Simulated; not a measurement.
**AlH7Si2: rigid scan of one bond length in Python**

Aim: a rigid scan of one bond length, for AlH7Si2, run from a script.

All numbers are computed with an electronic-structure code through its Python package. Level of theory: B3LYP+D3(BJ)/def2-SVP.

## Step 1: The structure

Bond lengths: Al1–Si2 2.309 Å, Si2–Si3 2.214 Å, Al1–H4 1.547 Å, Al1–H5 1.659 Å, Si2–H6 1.486 Å, Si2–H7 1.481 Å, Si3–H8 1.543 Å, Si3–H9 1.503 Å, Si3–H10 1.442 Å. Angles (14 of 15 angles, heavy atoms first): Al1–Si2–Si3 107.3°, Al1–Si2–H6 110.5°, Al1–Si2–H7 110.9°, Si3–Si2–H6 110.4°, Si3–Si2–H7 109.2°, Si2–Al1–H4 117.8°, Si2–Al1–H5 116.8°, Si2–Si3–H8 108.4°, Si2–Si3–H9 110.1°, Si2–Si3–H10 111.3°, H6–Si2–H7 108.6°, H4–Al1–H5 112.8°, H8–Si3–H9 107.5°, H8–Si3–H10 108.7°.

No structure file is read: the coordinates are typed or built in the script.

## Step 2: The code

scan.py reads:

```python
import dft as az
from ase import Atoms
import numpy as np

atoms = Atoms(["Al", "Si", "Si", "H", "H", "H", "H", "H", "H", "H"], positions=[
    [-1.8856, 0.5875, -0.539],
    [0.3955, 0.7662, -0.2318],
    [1.0673, -1.0762, 0.7956],
    [-2.4273, -0.7116, -1.1813],
    [-2.6783, 1.9462, -1.0667],
    [0.7167, 1.9625, 0.589],
    [1.0958, 0.8832, -1.5312],
    [2.5933, -0.9872, 1.0043],
    [0.4298, -1.1709, 2.1535],
    [0.7759, -2.2507, 0.0106],
])
system = az.Crystal.molecule_from_ase(atoms)

symbols = [site.symbol for site in system.cartesian_sites]
start = np.array([site.position_ang for site in system.cartesian_sites])
axis = (start[2] - start[1]) / np.linalg.norm(start[2] - start[1])
moving = [2, 7, 8, 9]
lengths, energies = [1.948, 2.037, 2.125, 2.214, 2.302, 2.391, 2.48, 2.612], []
for length in lengths:
    xyz = start.copy()
    xyz[moving] += (length - np.linalg.norm(start[2] - start[1])) * axis
    point = az.Crystal.molecule()
    for symbol, place in zip(symbols, xyz):
        point = point.atom(symbol, place.tolist())
    model = (
        point.calculation()
        .basis(gaussian="def2-SVP")
        .functional("b3lyp", dispersion="d3bj")
    )
    rep = model.run(threads=1).report
    energies.append(rep["free_energy_ev"])
    print(f"r = {length:6.3f} A  E = {energies[-1]:.5f} eV  <S^2> = {abs(rep['mean_field']['state']['spin_squared']):.3f}")

fit = np.polynomial.Polynomial.fit(lengths, np.array(energies) - min(energies), 4).convert()
roots = [r.real for r in fit.deriv().roots() if abs(r.imag) < 1e-9 and fit.deriv(2)(r.real) > 0]
r_e = min(roots, key=lambda r: abs(r - lengths[int(np.argmin(energies))]))
print(f"minimum of the fit at {r_e:.4f} A, force constant {fit.deriv(2)(r_e):.2f} eV/A^2")
```

## Step 3: The input behind the calls

The engine receives this input (first run):

```yaml
crystal:
  periodic: [false, false, false]
  atoms:
    - { symbol: Al, position_ang: [-1.8856, 0.5875, -0.539] }
    - { symbol: Si, position_ang: [0.3955, 0.7662, -0.2318] }
    - { symbol: Si, position_ang: [0.9866165823436671, -0.8549271082315756, 0.672208896546418] }
    - { symbol: H, position_ang: [-2.4273, -0.7116, -1.1813] }
    - { symbol: H, position_ang: [-2.6783, 1.9462, -1.0667] }
    - { symbol: H, position_ang: [0.7167, 1.9625, 0.589] }
    - { symbol: H, position_ang: [1.0958, 0.8832, -1.5312] }
    - { symbol: H, position_ang: [2.5126165823436675, -0.7659271082315755, 0.880908896546418] }
    - { symbol: H, position_ang: [0.3491165823436672, -0.9496271082315756, 2.0301088965464182] }
    - { symbol: H, position_ang: [0.6952165823436672, -2.029427108231576, -0.11279110345358193] }
basis:
  gaussian:
    orbitals: def2-SVP
hamiltonian:
  xc: b3lyp
  dispersion: d3bj
```

## Step 4: Running it

The run is started by

```bash
$ python scan.py
```

Standard output:

```text
r =  1.948 A  E = -22458.62089 eV  <S^2> = 0.000
r =  2.037 A  E = -22459.28853 eV  <S^2> = 0.000
r =  2.125 A  E = -22459.70830 eV  <S^2> = 0.000
r =  2.214 A  E = -22459.95288 eV  <S^2> = 0.000
r =  2.302 A  E = -22460.06323 eV  <S^2> = 0.000
r =  2.391 A  E = -22460.07736 eV  <S^2> = 0.000
r =  2.480 A  E = -22460.02071 eV  <S^2> = 0.000
r =  2.612 A  E = -22459.85172 eV  <S^2> = 0.000
minimum of the fit at 2.3608 A, force constant 9.63 eV/A^2
```

It took 23 s on 1 thread of Intel Xeon Platinum 8259CL at 2.50GHz (Skylake/Cascade Lake), shared host; peak memory 0.24 GiB.

## Step 5: Inputs of later runs

The engine's inputs for some of the other runs:

Run 2, against run 1:

```diff
@@ -6 +6 @@
-    - { symbol: Si, position_ang: [0.9866165823436671, -0.8549271082315756, 0.672208896546418] }
+    - { symbol: Si, position_ang: [1.0136234487854465, -0.9289929771394863, 0.7135111510600891] }
@@ -11,3 +11,3 @@
-    - { symbol: H, position_ang: [2.5126165823436675, -0.7659271082315755, 0.880908896546418] }
-    - { symbol: H, position_ang: [0.3491165823436672, -0.9496271082315756, 2.0301088965464182] }
-    - { symbol: H, position_ang: [0.6952165823436672, -2.029427108231576, -0.11279110345358193] }
+    - { symbol: H, position_ang: [2.5396234487854468, -0.8399929771394863, 0.9222111510600891] }
+    - { symbol: H, position_ang: [0.3761234487854467, -1.0236929771394863, 2.071411151060089] }
+    - { symbol: H, position_ang: [0.7222234487854466, -2.1034929771394864, -0.07148884893991089] }
```

Run 6, against run 1:

```diff
@@ -6 +6 @@
-    - { symbol: Si, position_ang: [0.9866165823436671, -0.8549271082315756, 0.672208896546418] }
+    - { symbol: Si, position_ang: [1.1210440186774682, -1.2235920512226373, 0.8777920285639044] }
@@ -11,3 +11,3 @@
-    - { symbol: H, position_ang: [2.5126165823436675, -0.7659271082315755, 0.880908896546418] }
-    - { symbol: H, position_ang: [0.3491165823436672, -0.9496271082315756, 2.0301088965464182] }
-    - { symbol: H, position_ang: [0.6952165823436672, -2.029427108231576, -0.11279110345358193] }
+    - { symbol: H, position_ang: [2.6470440186774686, -1.134592051222637, 1.0864920285639044] }
+    - { symbol: H, position_ang: [0.4835440186774683, -1.3182920512226373, 2.2356920285639044] }
+    - { symbol: H, position_ang: [0.8296440186774683, -2.3980920512226374, 0.09279202856390437] }
```

Run 7, against run 1:

```diff
@@ -6 +6 @@
-    - { symbol: Si, position_ang: [0.9866165823436671, -0.8549271082315756, 0.672208896546418] }
+    - { symbol: Si, position_ang: [1.1480508851192477, -1.2976579201305478, 0.9190942830775753] }
@@ -11,3 +11,3 @@
-    - { symbol: H, position_ang: [2.5126165823436675, -0.7659271082315755, 0.880908896546418] }
-    - { symbol: H, position_ang: [0.3491165823436672, -0.9496271082315756, 2.0301088965464182] }
-    - { symbol: H, position_ang: [0.6952165823436672, -2.029427108231576, -0.11279110345358193] }
+    - { symbol: H, position_ang: [2.674050885119248, -1.2086579201305478, 1.1277942830775753] }
+    - { symbol: H, position_ang: [0.5105508851192477, -1.3923579201305478, 2.276994283077576] }
+    - { symbol: H, position_ang: [0.8566508851192478, -2.472157920130548, 0.1340942830775754] }
```

## Step 6: The runs side by side

The 8 runs, in the order started:

| run | distance (Å) | energy from run 6 (eV) | SCF cycles | CPU time (s) |
| --- | --- | --- | --- | --- |
| 1 | 1.95 | 1.4565 | 15 | 2.8 |
| 2 | 2.04 | 0.7888 | 15 | 2.8 |
| 3 | 2.12 | 0.3691 | 15 | 2.8 |
| 4 | 2.21 | 0.1245 | 15 | 2.8 |
| 5 | 2.30 | 0.0141 | 15 | 2.7 |
| 6 | 2.39 | 0.0000 | 15 | 2.7 |
| 7 | 2.48 | 0.0566 | 15 | 2.7 |
| 8 | 2.61 | 0.2256 | 15 | 2.7 |

## Step 7: Outcome

| quantity | value |
| --- | --- |
| bond length at the fit's minimum | 2.3608 Å |
| runs compared | 8 |
| range of energy | 1.456 eV |
| lowest point, distance (Å) | 2.39 |

What this shows: The lowest point, at 2.39, lies inside the range. The ends stand 1.46 and 0.226 eV above it. The rest of the molecule is held rigid at a force-field or estimated start geometry, and the basis set is modest; single-reference methods fail as a bond breaks. b3lyp holds the VWN-RPA fit, as in Gaussian; the form of ORCA and Turbomole is b3lyp5. The orbitals are restricted, so S² is zero by construction.
